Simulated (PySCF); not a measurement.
Ligands exchanged one at a time, C NH2-H. All species are isolated molecules in the gas phase. One relaxed conformer stands for each flexible species; it need not be the lowest. Strings in code marks are SMILES.

Calculation: r2SCAN-D4/def2-TZVP run with PySCF 2.14.0. All candidates: neutral, multiplicity 1. Delta-SCF ions had no search for a lower state. 

```yaml
HOMO–LUMO gap: 11.78 eV
vertical ionisation energy (Delta-SCF): 14.13 eV
HOMO: -9.81 eV
```

Question: Identify which member has these values.
A) `NCN`
B) `C`
C) `CN`

Answer: B, `C`. The others give `CN`: 6.82 eV, 9.45 eV, -5.62 eV; `NCN`: 6.74 eV, 8.94 eV, -5.58 eV
